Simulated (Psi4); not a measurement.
**CH4BO (SMILES [BH]OC) at UB2PLYP/def2-TZVP (density fitting for correlation)**

Aim: the vertical ionisation energy of CH4BO at UB2PLYP/def2-TZVP (density fitting for correlation), from 2 runs. 

The calculation is run with Psi4 1.11.

1 further run of the same task is left out (set aside as unsound or not needed).

## Step 1: The system as given

CH4BO: 7 atoms, total charge 0, spin state doublet. As SMILES, `[BH]OC`. The shape is that of a PBE0-D4/def2-TZVP optimisation. This is one conformer, not always the lowest.

Bond lengths: B1–O2 1.320 Å, O2–C3 1.426 Å, B1–H4 1.207 Å, C3–H5 1.093 Å, C3–H6 1.090 Å, C3–H7 1.090 Å. Angles: B1–O2–C3 124.1°, O2–B1–H4 124.7°, O2–C3–H5 110.9°, O2–C3–H6 108.4°, O2–C3–H7 108.4°, H5–C3–H6 109.9°, H5–C3–H7 109.9°, H6–C3–H7 109.2°.

## Step 2: A single-point energy at UB2PLYP/def2-TZVP (density fitting for correlation)

Contents of job.in:

```
memory 1.6 GB

molecule system {
  0 2
  B
  O 1 1.319808
  C 2 1.425751 1 124.08362
  H 1 1.207392 2 124.6639 3 -0.0043
  H 3 1.092702 2 110.93138 1 0.00606
  H 3 1.090499 5 109.89691 2 -119.91651
  H 3 1.090495 6 109.17339 5 120.60492
  symmetry c1
  no_reorient
  no_com
}

set {
  basis                def2-TZVP
  reference            uks
  puream               true
  e_convergence        1e-09
  d_convergence        1e-08
  scf_type             pk
  dft_radial_points    99
  dft_spherical_points 590
  num_frozen_docc      3
  maxiter              200
}

e_tot = energy('b2plyp')
```

The run is started by

```
psi4 job.in job.out -n 1
```

job.out:

```text
[...]
  Running in c1 symmetry.
[...]
  Nuclear repulsion =   64.636177231668938
[...]
  Multiplicity = 2
[...]
  Nalpha       = 12
  Nbeta        = 11
[...]
    Number of basis functions: 117
[...]
   @UKS iter   1:  -140.18366554516834   -6.28755e-01   4.62666e-03 ADIIS/DIIS
[...]
   @UKS iter  13:  -140.31271408962934   -4.03588e-12   5.02031e-09 DIIS
[...]
   @S^2 Observed:                7.527858996E-01
[...]
    Orbital Energies [Eh]
    ---------------------
    Alpha Occupied:
       1A    -19.760345     2A    -10.679254     3A     -7.140302
       4A     -1.198512     5A     -0.822459     6A     -0.626351
       7A     -0.556818     8A     -0.547956     9A     -0.490382
      10A     -0.422258    11A     -0.405706    12A     -0.243632
    Alpha Virtual:
      13A      0.029282    14A      0.074210    15A      0.118159
      16A      0.128640    17A      0.150685    18A      0.151821
      19A      0.168016    20A      0.194347    21A      0.205658
      22A      0.230590    23A      0.259977    24A      0.264032
      25A      0.377609    26A      0.409666    27A      0.435248
[...]
  @UKS Final Energy:  -140.31271408962934
   => Energetics <=
    Nuclear Repulsion Energy =             64.6361772316689382
    One-Electron Energy =                -317.6861263881096420
    Two-Electron Energy =                 122.1040342498817211
    DFT Exchange-Correlation Energy =      -9.3667991830703627
    Empirical Dispersion Energy =           0.0000000000000000
    VV10 Nonlocal Energy =                  0.0000000000000000
    Total Energy =                       -140.3127140896293383
[...]
 Multipole Moments:
 ------------------------------------------------------------------------------------
     Multipole            Electronic (a.u.)      Nuclear  (a.u.)        Total (a.u.)
 ------------------------------------------------------------------------------------
 L = 1.  Multiply by 2.5417464519 to convert [e a0] to [Debye]
 Dipole X            :         -0.0000950            0.0001029            0.0000079
 Dipole Y            :          3.0307073           -3.7937840           -0.7630767
 Dipole Z            :         -1.9506787            2.4762322            0.5255534
 Magnitude           :                                                    0.9265487
[...]
```

It took 25 s on 1 thread of Intel Xeon 6975P-C (Granite Rapids), shared host; peak memory 0.7 GiB.

## Step 3: The singlet cation

Contents of ch4bo.xyz:

```xyz
7
CH4BO
B     -1.319600    -1.025700    -0.172900
O     -0.272400    -0.707100     0.564500
C      0.642200     0.338600     0.243900
H     -1.628500    -0.474200    -1.201600
H      0.357800     0.834000    -0.687600
H      0.643000     1.059300     1.062300
H      1.638900    -0.092800     0.145600
```

Contents of ch4bo_ase.py:

```python
import numpy as np
from ase.calculators.psi4 import Psi4
from ase.io import read

a = read('ch4bo.xyz')
calc = Psi4(atoms=a, method='b2plyp', basis='def2-TZVP', memory='1600MB', num_threads=1, charge=1, multiplicity=1, label='ch4bo')
calc.psi4.set_options({'puream': True, 'e_convergence': 1e-09, 'd_convergence': 1e-08, 'scf_type': 'pk', 'dft_radial_points': 99, 'dft_spherical_points': 590, 'num_frozen_docc': 3})
a.calc = calc

print(f'energy: {a.get_potential_energy():.6f} eV')
```

The run is started by

```
python ch4bo_ase.py
```

ch4bo.dat:

```text
[...]
  Running in c1 symmetry.
[...]
  Nuclear repulsion =   64.636182110939899
[...]
  Multiplicity = 1
[...]
  Nalpha       = 11
  Nbeta        = 11
[...]
    Number of basis functions: 117
[...]
   @RKS iter   1:  -139.90134387674675   -3.46433e-01   4.39832e-03 DIIS/ADIIS
[...]
   @RKS iter  11:  -140.02024789067590   -3.15197e-11   6.39325e-09 DIIS
[...]
    Orbital Energies [Eh]
    ---------------------
    Doubly Occupied:
       1A    -20.047185     2A    -10.891022     3A     -7.517894
       4A     -1.470875     5A     -1.052222     6A     -0.876654
       7A     -0.806112     8A     -0.782555     9A     -0.755434
      10A     -0.656552    11A     -0.642657
[...]
  @RKS Final Energy:  -140.02024789067590
   => Energetics <=
    Nuclear Repulsion Energy =             64.6361821109398988
    One-Electron Energy =                -311.6833070986903067
    Two-Electron Energy =                 116.2392193796784454
    DFT Exchange-Correlation Energy =      -9.2123422826039469
    Empirical Dispersion Energy =           0.0000000000000000
    VV10 Nonlocal Energy =                  0.0000000000000000
    Total Energy =                       -140.0202478906759040
[...]
 Multipole Moments:
 ------------------------------------------------------------------------------------
     Multipole            Electronic (a.u.)      Nuclear  (a.u.)        Total (a.u.)
 ------------------------------------------------------------------------------------
 L = 1.  Multiply by 2.5417464519 to convert [e a0] to [Debye]
 Dipole X            :         -3.9232491            2.8663415           -1.0569076
 Dipole Y            :         -3.6581670            3.3377730           -0.3203940
 Dipole Z            :          0.3349931           -1.0806841           -0.7456910
 Magnitude           :                                                    1.3325768
[...]
```

On the terminal:

```text
energy: -3814.407114 eV
```

Run time: 15 s. Hardware: 1 thread of Intel Xeon 6975P-C (Granite Rapids), shared host; peak memory 0.71 GiB.

## Step 4: Results

Level: UB2PLYP/def2-TZVP (density fitting for correlation), 3 core orbitals frozen.

| quantity | value |
| --- | --- |
| doublet CH4BO: total energy | -140.46908 Eh |
| doublet CH4BO: HOMO energy (SCF part's orbitals) (highest over α and β) | -6.63 eV |
| doublet CH4BO: LUMO energy (SCF part's orbitals) (lowest over α and β) | 0.32 eV |
| doublet CH4BO: ⟨S²⟩ | 0.753 |
| singlet cation: total energy | -140.17688 Eh |
| singlet cation: HOMO energy (SCF part's orbitals) | -17.49 eV |
| singlet cation: LUMO energy (SCF part's orbitals) | -9.09 eV |
| singlet cation: HOMO–LUMO gap (SCF part's orbitals) | 8.40 eV |
| vertical ionisation energy (to the singlet cation) | 7.951 eV |

The vertical ionisation energy comes to 7.95 eV (183 kcal/mol). Only the singlet of the ionised species was computed; a triplet could lie lower.
